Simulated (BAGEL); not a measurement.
**C5H8 (1-pentyne): B3LYP/6-31G(d) (density fitting with cc-pvqz-jkfit, spherical functions)**

Aim: the energy change on altering one bond length of C5H8 (1-pentyne) at B3LYP/6-31G* (density fitting with cc-pvqz-jkfit, spherical functions), from 2 runs. 

The calculation is run with BAGEL 1.2.2.

## Step 1: The molecule

C5H8: 13 atoms, total charge 0, spin state singlet. SMILES: `C#CCCC`. The shape is that of a PBE0-D4/def2-TZVP optimisation. This is one conformer, not always the lowest.

Bond lengths: C1–C2 1.201 Å, C2–C3 1.452 Å, C3–C4 1.529 Å, C4–C5 1.517 Å, C1–H6 1.064 Å, C3–H7 1.096 Å, C3–H8 1.096 Å, C4–H9 1.094 Å, C4–H10 1.094 Å, C5–H11 1.092 Å, C5–H12 1.094 Å, C5–H13 1.094 Å. Some angles: C1–C2–C3 178.7°, C2–C3–C4 113.2°, C3–C4–C5 112.0°, C2–C1–H6 179.7°, C2–C3–H7 109.1°, C2–C3–H8 109.1°, C4–C3–H7 109.6°, C4–C3–H8 109.6°, C3–C4–H9 108.8°, C3–C4–H10 108.8°.

## Step 2: The energy at B3LYP/6-31G(d) (density fitting with cc-pvqz-jkfit, spherical functions)

File job.json:

```json
{ "bagel": [

{
  "title": "molecule",
  "basis": "6-31gs.json",
  "df_basis": "cc-pvqz-jkfit",
  "angstrom": "true",
  "geometry": [
    { "atom": "C", "xyz": [   -1.818650,    2.129080,    1.128970 ] },
    { "atom": "C", "xyz": [   -0.979270,    1.284720,    0.974010 ] },
    { "atom": "C", "xyz": [    0.026640,    0.260190,    0.755460 ] },
    { "atom": "C", "xyz": [    0.031260,   -0.282980,   -0.673740 ] },
    { "atom": "C", "xyz": [    1.090680,   -1.351050,   -0.872650 ] },
    { "atom": "H", "xyz": [   -2.560710,    2.877980,    1.272330 ] },
    { "atom": "H", "xyz": [   -0.140860,   -0.562450,    1.460200 ] },
    { "atom": "H", "xyz": [    1.014260,    0.670720,    0.995280 ] },
    { "atom": "H", "xyz": [    0.194360,    0.547320,   -1.366660 ] },
    { "atom": "H", "xyz": [   -0.960120,   -0.684320,   -0.902290 ] },
    { "atom": "H", "xyz": [    1.083110,   -1.730000,   -1.896620 ] },
    { "atom": "H", "xyz": [    2.091530,   -0.958890,   -0.671170 ] },
    { "atom": "H", "xyz": [    0.927790,   -2.200340,   -0.203140 ] }
  ]
},
{ "title": "ks", "xc_func": "b3lyp" },
{ "title": "print", "file": "orbitals.molden", "orbitals": "true" }

]}
```

The basis set 6-31G* is read from a file made from the Basis Set Exchange's data (not shown).

Launch:

```console
$ BAGEL_NUM_THREADS=1 BAGEL job.json > job.out
```

The program printed:

```text
* using 1 threads per process

  ===============================================================
  ===============================================================

  *** Geometry ***

  { "atom" : "C", "xyz" : [     -3.436750,      4.023378,      2.133444 ] },
  { "atom" : "C", "xyz" : [     -1.850552,      2.427769,      1.840612 ] },
  { "atom" : "C", "xyz" : [      0.050342,      0.491688,      1.427612 ] },
  { "atom" : "C", "xyz" : [      0.059073,     -0.534755,     -1.273184 ] },
  { "atom" : "C", "xyz" : [      2.061086,     -2.553114,     -1.649070 ] },
  { "atom" : "H", "xyz" : [     -4.839041,      5.438594,      2.404355 ] },
  { "atom" : "H", "xyz" : [     -0.266187,     -1.062876,      2.759378 ] },
  { "atom" : "H", "xyz" : [      1.916674,      1.267477,      1.880807 ] },
  { "atom" : "H", "xyz" : [      0.367287,      1.034285,     -2.582613 ] },
  { "atom" : "H", "xyz" : [     -1.814364,     -1.293177,     -1.705081 ] },
  { "atom" : "H", "xyz" : [      2.046781,     -3.269226,     -3.584092 ] },
  { "atom" : "H", "xyz" : [      3.952419,     -1.812039,     -1.268327 ] },
  { "atom" : "H", "xyz" : [      1.753269,     -4.158040,     -0.383879 ] },

  Number of auxiliary basis functions:      938

  Since a DF basis is specified, we compute 2- and 3-index integrals:
    o Being stored without compression. Storage requirement is 0.055 GB

  Number of basis functions:       86
  Number of electrons      :       38

    * METHOD: MOLECULE                             1.16

  *** Kohn-Sham DFT ***

    * Removing 25720 points whose weight is below 1.00e-10
    * Grid points: 168058

  === Nuclear Repulsion ===
   154.4508621891

       - DIIS with orbital gradients will be used.

  === KS iteration (b3lyp / 6-31gs.json) ===
      0       -152.93462951          0.14061911           0.65
      1       -139.98398676          0.15174335           0.66
      2       -141.13078528          0.21714595           0.67
      3       -175.17469580          0.12333535           0.64
      4       -181.07482998          0.11941368           0.64
      5       -186.67095304          0.08222415           0.67
      6       -195.04980899          0.02077096           0.64
      7       -195.02973174          0.02262726           0.67
      8       -195.24381164          0.00845981           0.64
      9       -195.27531017          0.00159738           0.66
     10       -195.27654592          0.00036526           0.65
     11       -195.27660140          0.00015625           0.64
     12       -195.27661444          0.00002487           0.64
     13       -195.27661472          0.00000835           0.64
     14       -195.27661474          0.00000768           0.64
     15       -195.27661476          0.00000144           0.64
     16       -195.27661476          0.00000032           0.63
     17       -195.27661476          0.00000008           0.68
     18       -195.27661476          0.00000002           0.66
     19       -195.27661476          0.00000001           0.66
     20       -195.27661476          0.00000000           0.68
    * SCF iteration converged.

    * Permanent dipole moment:
           (   -0.175605,     0.203519,     0.103410) a.u.

    * METHOD: KS                                  14.80

    * METHOD: PRINT                                0.01

  ===============================================================
```

Wall time 16 s (1 thread of Arm Neoverse V2, shared host); peak memory 0.66 GiB.

## Step 3: The distorted shape, same level

File calc.json:

```json
{ "bagel": [

{
  "title": "molecule",
  "basis": "6-31gs.json",
  "df_basis": "cc-pvqz-jkfit",
  "angstrom": true,
  "geometry": [
    { "atom": "C", "xyz": [      -3.019630,       1.658504,       0.887202 ] },
    { "atom": "C", "xyz": [      -2.180250,       0.814144,       0.732242 ] },
    { "atom": "C", "xyz": [      -1.174340,      -0.210386,       0.513692 ] },
    { "atom": "C", "xyz": [      -1.169720,      -0.753556,      -0.915508 ] },
    { "atom": "C", "xyz": [      -0.110300,      -1.821626,      -1.114418 ] },
    { "atom": "H", "xyz": [      -3.761690,       2.407404,       1.030562 ] },
    { "atom": "H", "xyz": [      -1.341840,      -1.033026,       1.218432 ] },
    { "atom": "H", "xyz": [      -0.186720,       0.200144,       0.753512 ] },
    { "atom": "H", "xyz": [      -1.006620,       0.076744,      -1.608428 ] },
    { "atom": "H", "xyz": [      -2.161100,      -1.154896,      -1.144058 ] },
    { "atom": "H", "xyz": [      -0.117870,      -2.200576,      -2.138388 ] },
    { "atom": "H", "xyz": [       2.091530,      -0.958890,      -0.671170 ] },
    { "atom": "H", "xyz": [      -0.273190,      -2.670916,      -0.444908 ] }
  ]
},

{
  "title": "ks",
  "xc_func": "b3lyp"
},

{
  "title": "print",
  "file": "orbitals.molden",
  "orbitals": true
}

]}
```

The basis set 6-31G* is read from a file made from the Basis Set Exchange's data (not shown).

Launch:

```console
$ BAGEL_NUM_THREADS=1 BAGEL calc.json > calc.out
```

The program printed:

```text
* using 1 threads per process

  ===============================================================
  ===============================================================

  *** Geometry ***

  { "atom" : "C", "xyz" : [     -5.706274,      3.134118,      1.676569 ] },
  { "atom" : "C", "xyz" : [     -4.120075,      1.538509,      1.383737 ] },
  { "atom" : "C", "xyz" : [     -2.219181,     -0.397572,      0.970737 ] },
  { "atom" : "C", "xyz" : [     -2.210450,     -1.424014,     -1.730059 ] },
  { "atom" : "C", "xyz" : [     -0.208437,     -3.442374,     -2.105945 ] },
  { "atom" : "H", "xyz" : [     -7.108564,      4.549334,      1.947480 ] },
  { "atom" : "H", "xyz" : [     -2.535710,     -1.952136,      2.302503 ] },
  { "atom" : "H", "xyz" : [     -0.352850,      0.378217,      1.423931 ] },
  { "atom" : "H", "xyz" : [     -1.902236,      0.145025,     -3.039488 ] },
  { "atom" : "H", "xyz" : [     -4.083887,     -2.182437,     -2.161956 ] },
  { "atom" : "H", "xyz" : [     -0.222742,     -4.158486,     -4.040968 ] },
  { "atom" : "H", "xyz" : [      3.952419,     -1.812039,     -1.268327 ] },
  { "atom" : "H", "xyz" : [     -0.516254,     -5.047300,     -0.840754 ] },

  Number of auxiliary basis functions:      938

  Since a DF basis is specified, we compute 2- and 3-index integrals:
    o Being stored without compression. Storage requirement is 0.055 GB

  Number of basis functions:       86
  Number of electrons      :       38

    * METHOD: MOLECULE                             1.16

  *** Kohn-Sham DFT ***

    * Removing 24459 points whose weight is below 1.00e-10
    * Grid points: 169319

  === Nuclear Repulsion ===
   151.5433021718

       - DIIS with orbital gradients will be used.

  === KS iteration (b3lyp / 6-31gs.json) ===
      0       -153.37342117          0.13980587           0.67
      1       -141.71812264          0.15113491           0.64
      2       -143.33748749          0.22168089           0.64
      3       -175.28325773          0.12599542           0.67
      4       -179.36347655          0.12378030           0.65
      5       -187.58446473          0.07789088           0.64
      6       -193.21151435          0.03849001           0.66
      7       -194.67736689          0.02510194           0.63
      8       -194.96334909          0.01648155           0.63
      9       -195.07410389          0.00594114           0.66
     10       -195.08244735          0.00555670           0.63
     11       -195.09941226          0.00201406           0.64
     12       -195.10326475          0.00055309           0.66
     13       -195.10336405          0.00032223           0.66
     14       -195.10341313          0.00023239           0.68
     15       -195.10343627          0.00004654           0.64
     16       -195.10343526          0.00005437           0.65
     17       -195.10343726          0.00000820           0.65
     18       -195.10343726          0.00000704           0.69
     19       -195.10343730          0.00000208           0.63
     20       -195.10343730          0.00000165           0.65
     21       -195.10343730          0.00000111           0.66
     22       -195.10343730          0.00000026           0.65
     23       -195.10343730          0.00000017           0.67
     24       -195.10343730          0.00000008           0.61
     25       -195.10343730          0.00000004           0.63
     26       -195.10343730          0.00000003           0.67
     27       -195.10343730          0.00000001           0.63
     28       -195.10343730          0.00000001           0.64
    * SCF iteration converged.

    * Permanent dipole moment:
           (    0.595306,     0.342706,     0.195814) a.u.

    * METHOD: KS                                  19.92

    * METHOD: PRINT                                0.01

  ===============================================================
```

Wall time 21 s (1 thread of Arm Neoverse V2, shared host); peak memory 0.66 GiB.

## Step 4: What came out

Level: B3LYP/6-31G* (density fitting with cc-pvqz-jkfit, spherical functions).

| quantity | value |
| --- | --- |
| first shape: total energy | -195.27661 Eh |
| first shape: dipole moment | 0.73 D |
| first shape: HOMO energy | -7.01 eV |
| first shape: LUMO energy | 1.68 eV |
| first shape: HOMO–LUMO gap | 8.69 eV |
| distorted shape: total energy | -195.10344 Eh |
| distorted shape: dipole moment | 1.82 D |
| distorted shape: HOMO energy | -6.70 eV |
| distorted shape: LUMO energy | -2.89 eV |
| distorted shape: HOMO–LUMO gap | 3.81 eV |
| energy change with the C5–H12 bond stretched from 1.094 to 2.406 Å | 4.712 eV |

One bond (distorted shape) is far stretched, which a spin-restricted single reference describes badly; a broken-symmetry solution may lie lower. With the C5–H12 bond stretched from 1.094 to 2.406 Å the energy rises by 4.71 eV (109 kcal/mol). The first shape isn't relaxed at this level, so the change isn't measured from a minimum. A restricted reference can't describe the breaking bond well at this length.
